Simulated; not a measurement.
Compare A (`COC=C(O)O`) with its isomer B (`COCOC=O`).

Program: an electronic-structure code. Geometries: PBE0-D4/def2-TZVP. ΔE: electronic, gas phase. CBS: MP2 limit from def2 TZ/QZ plus the TZ coupled-cluster correction, frozen cores. DFT in def2-TZVPP. B3LYP here is the variant with VWN-RPA as its local correlation; programs differ in this. Each species was taken in one conformer, which may not be the lowest.

**Question.** Which isomer does CCSD(T)/CBS put lower? Give the gap. (An estimate is asked.)

**Answer.** The calculation gave: B, by 15.1 kcal/mol.

**Question.** Give E(B) − E(A) in kcal/mol with B3LYP-D4, ωB97M-V, HF/def2-TZVPP, PBE0-D4, PBE-D4, CCSD(T)/def2-TZVPP, MP2/def2-TZVPP. (Estimate.)

**Answer.** Computed: B3LYP-D4 -16.1, ωB97M-V -15.4, HF/def2-TZVPP -20.2, PBE0-D4 -14.3, PBE-D4 -14.9, CCSD(T)/def2-TZVPP -16.7, MP2/def2-TZVPP -16.6. None reverses the order clearly.

Largest T1 diagnostic: 0.014.

In def2-TZVPP, CCSD(T) changes the Hartree–Fock value by +3.4 kcal/mol (the triples alone add −0.1 kcal/mol) and MP2 changes it by +3.5 kcal/mol.

Wall-clock times of runs on species here (12 atoms): PBE-D4/def2-TZVPP single point (2 runs), 2.2 to 2.5 s each; CCSD(T)/def2-TZVPP single point (2 runs), 4.1 to 4.4 min each. They ran on 4 threads of Arm Neoverse V2 (where recorded). Some hosts were shared, so the times are rough. The program was a development build.
